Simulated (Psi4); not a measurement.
**BH3Cl− (SMILES [BH3-]Cl): MP2/def2-TZVPPD (density fitting, density fitting for correlation, sweep point 5)**

What is the energy change on altering one bond length of BH3Cl− at MP2/def2-TZVPPD (density fitting, density fitting for correlation, sweep point 5)? 

The calculation is run with Psi4 1.11.

## (1) The structure to begin with

The species is BH3Cl− (5 atoms), meant as a singlet with charge -1. As SMILES, `[BH3-]Cl`. The shape is that of a GFN2-xTB optimisation.

Bond lengths: B1–Cl2 1.873 Å, B1–H3 1.208 Å, B1–H4 1.208 Å, B1–H5 1.208 Å. Angles: Cl2–B1–H3 106.7°, Cl2–B1–H4 106.7°, Cl2–B1–H5 106.7°, H3–B1–H4 112.0°, H3–B1–H5 112.2°, H4–B1–H5 112.1°.

## (2) A single-point energy at MP2/def2-TZVPPD (density fitting, density fitting for correlation, sweep point 5)

bclh3.in reads:

```
memory 1.6 GB

molecule {
  -1 1
  B      0.15569454    -0.09046119     0.25687047
  Cl    -1.59844374     0.93815453    -2.63989070
  H      2.31128623    -0.48116207    -0.38374668
  H     -0.86946299    -1.98676356     1.00671380
  H      0.00094486     1.62023228     1.76007202
  units bohr
  symmetry c1
}

set globals {
  basis def2-TZVPPD
  puream true
  scf_type df
  num_frozen_docc 6
}

e, wfn = energy("mp2", return_wfn=True)
```

Started as:

```console
$ psi4 -i bclh3.in -o bclh3.out -n 1
```

bclh3.out:

```text
Psi4 1.11 release

   => Loading Basis Set <=

    Name: DEF2-TZVPPD
    Role: ORBITAL
    Keyword: BASIS

         ---------------------------------------------------------
                                   SCF
                              RHF Reference
                        1 Threads,   1525 MiB Core
         ---------------------------------------------------------

  ==> Geometry <==

    Molecular point group: c1
    Full point group: C1

    Geometry (in Bohr), charge = -1, multiplicity = 1:

       Center              X                  Y                   Z               Mass
    ------------   -----------------  -----------------  -----------------  -----------------
         B            1.231732087048    -0.722194137006     2.034041789946    11.009305360000
         CL          -0.522406192952     0.306421582994    -0.862719380054    34.968852682000
         H            3.387323777048    -1.112895017006     1.393424639946     1.007825032230
         H            0.206574557048    -2.618496507006     2.783885119946     1.007825032230
         H            1.076982407048     0.988499332994     3.537243339946     1.007825032230

  Running in c1 symmetry.

  Rotational constants: A =      4.16713  B =      0.41831  C =      0.41826 [cm^-1]
  Rotational constants: A = 124927.41079  B =  12540.64392  C =  12539.01115 [MHz]
  Nuclear repulsion =   42.159747981441846

  Charge       = -1
  Multiplicity = 1
  Electrons    = 26
  Nalpha       = 13
  Nbeta        = 13

  ==> Algorithm <==

  SCF Algorithm Type is DF.
  DIIS enabled.
  MOM disabled.
  Fractional occupation disabled.
  Guess Type is SAD.
  Energy threshold   = 1.00e-08
  Density threshold  = 1.00e-08
  Integral threshold = 1.00e-12

  ==> Primary Basis <==

  Basis Set: DEF2-TZVPPD
    Blend: DEF2-TZVPPD
    Number of shells: 51
    Number of basis functions: 139
    Number of Cartesian functions: 155
    Spherical Harmonics?: true
    Max angular momentum: 3

   => Loading Basis Set <=

    Name: (DEF2-TZVPPD AUX)
    Role: JKFIT
    Keyword: DF_BASIS_SCF

  ==> Integral Setup <==

  DFHelper Memory: AOs need 0.041 GiB; user supplied 1.118 GiB.
  SCF_SUBTYPE=INCORE selected. In-core MEM_DF algorithm will be used.
  Using in-core AOs.

  ==> MemDFJK: Density-Fitted J/K Matrices <==

    J tasked:                   Yes
    K tasked:                   Yes
    wK tasked:                   No
    Memory [MiB]:              1144
    Algorithm:                 Core
    Schwarz Cutoff:           1E-12
    Mask sparsity (%):       0.1967
    Fitting Condition:        1E-10

   => Auxiliary Basis Set <=

  Basis Set: (DEF2-TZVPPD AUX)
    Blend: DEF2-UNIVERSAL-JKFIT
    Number of shells: 81
    Number of basis functions: 257
    Number of Cartesian functions: 304
    Spherical Harmonics?: true
    Max angular momentum: 4

  Minimum eigenvalue in the overlap matrix is 2.7578234429E-04.
  Reciprocal condition number of the overlap matrix is 3.1622460676E-05.
    Using symmetric orthogonalization.

  ==> Pre-Iterations <==

  SCF Guess: Superposition of Atomic Densities via on-the-fly atomic UHF (no occupation information).

   -------------------------
    Irrep   Nso     Nmo
   -------------------------
     A        139     139
   -------------------------
    Total     139     139
   -------------------------

  ==> Iterations <==

                           Total Energy        Delta E     RMS |[F,P]|

   @DF-RHF iter SAD:  -485.35318593803891   -4.85353e+02   0.00000e+00
   @DF-RHF iter   1:  -485.93437069184029   -5.81185e-01   2.20205e-03 DIIS/ADIIS
   @DF-RHF iter   2:  -485.98691734880828   -5.25467e-02   9.10049e-04 DIIS/ADIIS
   @DF-RHF iter   3:  -485.99463150710926   -7.71416e-03   1.64194e-04 DIIS/ADIIS
   @DF-RHF iter   4:  -485.99508958131241   -4.58074e-04   4.97195e-05 DIIS
   @DF-RHF iter   5:  -485.99516680614204   -7.72248e-05   9.01966e-06 DIIS
   @DF-RHF iter   6:  -485.99516878026435   -1.97412e-06   2.26252e-06 DIIS
   @DF-RHF iter   7:  -485.99516890115393   -1.20890e-07   6.08068e-07 DIIS
   @DF-RHF iter   8:  -485.99516890998302   -8.82909e-09   1.30574e-07 DIIS
   @DF-RHF iter   9:  -485.99516891058340   -6.00380e-10   2.74627e-08 DIIS
   @DF-RHF iter  10:  -485.99516891061023   -2.68301e-11   5.32397e-09 DIIS
  Energy and wave function converged.

  ==> Post-Iterations <==

    Orbital Energies [Eh]
    ---------------------

    Doubly Occupied:

       1A   -104.577786     2A    -10.307597     3A     -7.774390
       4A     -7.773704     5A     -7.773704     6A     -7.350548
       7A     -0.846683     8A     -0.476676     9A     -0.283956
      10A     -0.283771    11A     -0.260720    12A     -0.184576
      13A     -0.184430

    Virtual:

      14A      0.176198    15A      0.197007    16A      0.215367
      17A      0.215382    18A      0.295822    19A      0.300796
      20A      0.300837    21A      0.308070    22A      0.308094
      23A      0.365791    24A      0.407519    25A      0.407577
      26A      0.413653    27A      0.457289    28A      0.490675
      29A      0.499162    30A      0.499227    31A      0.523119
      32A      0.523143    33A      0.534056    34A      0.534517
      35A      0.534596    36A      0.540104    37A      0.595566
      38A      0.595642    39A      0.616395    40A      0.616429
      41A      0.679759    42A      0.707047    43A      0.714699
      44A      0.714734    45A      0.733200    46A      0.841865
      47A      0.841984    48A      0.878168    49A      0.964393
      50A      0.964655    51A      1.012121    52A      1.012149
      53A      1.022561    54A      1.022688    55A      1.038398
      56A      1.109908    57A      1.180770    58A      1.180818
      59A      1.233492    60A      1.261349    61A      1.261436
      62A      1.368920    63A      1.391461    64A      1.437139
      65A      1.437272    66A      1.544474    67A      1.616489
      68A      1.624725    69A      1.624882    70A      1.762370
      71A      1.763316    72A      1.930741    73A      1.931088
      74A      1.969844    75A      2.032885    76A      2.358922
      77A      2.359247    78A      2.418879    79A      2.507377
      80A      2.507403    81A      2.511372    82A      2.511399
      83A      2.528240    84A      2.528307    85A      2.530698
      86A      2.577326    87A      2.614505    88A      2.614618
      89A      2.665836    90A      2.722722    91A      2.842304
      92A      2.863949    93A      2.864242    94A      2.962767
      95A      2.963294    96A      2.984884    97A      2.985056
      98A      3.016529    99A      3.086995   100A      3.282086
     101A      3.282340   102A      3.644896   103A      3.645212
     104A      3.742922   105A      3.803601   106A      3.922890
     107A      3.989472   108A      3.989755   109A      4.348941
     110A      4.349581   111A      4.431947   112A      4.569152
     113A      4.598920   114A      4.600276   115A      4.619620
     116A      4.704183   117A      4.704668   118A      4.809149
     119A      4.809893   120A      4.856685   121A      5.106107
     122A      5.107195   123A      5.188858   124A      5.202423
     125A      5.284301   126A      5.284524   127A      5.485094
     128A      5.575018   129A      5.575796   130A      9.021633
     131A      9.021666   132A      9.087481   133A      9.087527
     134A      9.164811   135A     11.905473   136A     11.905552
     137A     12.317404   138A     16.709642   139A     26.472041

    Final Occupation by Irrep:
              A
    DOCC [    13 ]
    NA   [    13 ]
    NB   [    13 ]

  @DF-RHF Final Energy:  -485.99516891061023

   => Energetics <=

    Nuclear Repulsion Energy =             42.1597479814418463
    One-Electron Energy =                -760.1527512668753843
    Two-Electron Energy =                 231.9978343748233556
    Total Energy =                       -485.9951689106102322

Computation Completed

Properties will be evaluated at   0.000000,   0.000000,   0.000000 [a0]

Properties computed using the SCF density matrix

 Multipole Moments:

 ------------------------------------------------------------------------------------
     Multipole            Electronic (a.u.)      Nuclear  (a.u.)        Total (a.u.)
 ------------------------------------------------------------------------------------

 L = 1.  Multiply by 2.5417464519 to convert [e a0] to [Debye]
 Dipole X            :         -2.4819827            1.9486359           -0.5333468
 Dipole Y            :          1.4579198           -1.1446960            0.3132238
 Dipole Z            :         -4.0994391            3.2185326           -0.8809065
 Magnitude           :                                                    1.0763663

 ------------------------------------------------------------------------------------

	total time  =          1 seconds =       0.02 minutes

  //>>>>>>>>>>>>>>>>>>>>>>>>>>>>>>>>>>>//
  //               DFMP2               //
  //<<<<<<<<<<<<<<<<<<<<<<<<<<<<<<<<<<<//

   => Loading Basis Set <=

    Name: (DEF2-TZVPPD AUX)
    Role: RIFIT
    Keyword: DF_BASIS_MP2

	 --------------------------------------------------------
	                          DF-MP2
	      2nd-Order Density-Fitted Moller-Plesset Theory
	              RMP2 Wavefunction,   1 Threads

	 --------------------------------------------------------

   => Auxiliary Basis Set <=

  Basis Set: (DEF2-TZVPPD AUX)
    Blend: DEF2-TZVPPD-RI
    Number of shells: 102
    Number of basis functions: 348
    Number of Cartesian functions: 427
    Spherical Harmonics?: true
    Max angular momentum: 4

	 --------------------------------------------------------
	                 NBF =   139, NAUX =   348
	 --------------------------------------------------------
	   CLASS    FOCC     OCC    AOCC    AVIR     VIR    FVIR
	   PAIRS       6      13       7     126     126       0
	 --------------------------------------------------------

	-----------------------------------------------------------
	 ==================> DF-MP2 Energies <====================
	-----------------------------------------------------------
	 Reference Energy          =    -485.9951689106102322 [Eh]
	 Singles Energy            =      -0.0000000000000000 [Eh]
	 Same-Spin Energy          =      -0.0745301704693637 [Eh]
	 Opposite-Spin Energy      =      -0.2688031968229218 [Eh]
	 Correlation Energy        =      -0.3433333672922855 [Eh]
	 Total Energy              =    -486.3385022779025348 [Eh]
	-----------------------------------------------------------
	 ================> DF-SCS-MP2 Energies <==================
	-----------------------------------------------------------
	 SCS Same-Spin Scale       =       0.3333333333333333 [-]
	 SCS Opposite-Spin Scale   =       1.2000000000000000 [-]
	 SCS Same-Spin Energy      =      -0.0248433901564546 [Eh]
	 SCS Opposite-Spin Energy  =      -0.3225638361875062 [Eh]
	 SCS Correlation Energy    =      -0.3474072263439607 [Eh]
	 SCS Total Energy          =    -486.3425761369541647 [Eh]
	-----------------------------------------------------------

	total time  =          0 seconds =       0.00 minutes

    Psi4 run time: 0:00:01.17
```

Run time: 2.1 s. Hardware: 1 thread of Intel Xeon Platinum 8488C (Sapphire Rapids), shared host; peak memory 0.25 GiB.

[end of part 1 of 2]
